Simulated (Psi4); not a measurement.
# A Psi4 job on [HS2O2]− (SMILES O=[SH](=O)[S-])

Aim: the energy of [HS2O2]−.

The calculation is run with Psi4 1.11.

## Step 1: The structure to begin with

[HS2O2]− has 5 atoms, charge -1, and is taken as a singlet. SMILES: `O=[SH](=O)[S-]`.

Bond lengths: O1–S2 1.454 Å, S2–O3 1.454 Å, S2–S4 1.454 Å, S2–H5 1.445 Å, S4–H5 0.020 Å. Angles: O1–S2–O3 115.7°, O1–S2–S4 102.5°, O3–S2–S4 102.2°, S2–H5–S4 116.9°, O1–S2–H5 102.7°, O3–S2–H5 102.7°, S4–S2–H5 0.7°, S2–S4–H5 62.4°.

## Step 2: The job

The input, input.dat:

```
memory 1600 MB

molecule m {
  -1 1
  O      0.161440    -1.047240     1.089440
  S      0.051440    -0.105630    -0.013650
  O      0.847130    -0.418480    -1.190170
  S      0.725520     1.072270     0.508360
  H      0.705520     1.072270     0.508360
}

set scf_type pk
set freeze_core true
set relativistic dkh
set dkh_order 3

energy("ccsd(t)/cc-pVDZ-DK")
print_variables()
```

On the command line:

```bash
$ psi4 input.dat output.dat -n 1
```

output.dat:

```text
Psi4 1.11 release

qcelemental.exceptions.ValidationError: Following atoms are too close: [(3, np.int64(4), np.float64(0.020000000000000018))]

Printing out the relevant lines from the Psithon --> Python processed input file:
    from psi4.driver.wrapper_database import database, db, DB_RGT, DB_RXN
    from psi4.driver.wrapper_autofrag import auto_fragments
    psi4_io = core.IOManager.shared_object()
    core.set_memory_bytes(1600000000)

--> m = geometry("""
      -1 1
      O      0.161440    -1.047240     1.089440
      S      0.051440    -0.105630    -0.013650
      O      0.847130    -0.418480    -1.190170
      S      0.725520     1.072270     0.508360

!----------------------------------------------------------------------------------!
!                                                                                  !
!  Following atoms are too close: [(3, np.int64(4),                                !
!     np.float64(0.020000000000000018))]                                           !
!                                                                                  !
!----------------------------------------------------------------------------------!

    Psi4 run time: 0:00:00.00
```

It took 1.7 s on 1 thread of AMD EPYC 7R43 (Zen 3), shared host; peak memory 0.13 GiB.

## Step 3: Diagnosis

The input was rejected.

The log says `Following atoms are too close: [(3, np.int64(4),`. Cause: two atoms lie on top of or far too near each other.
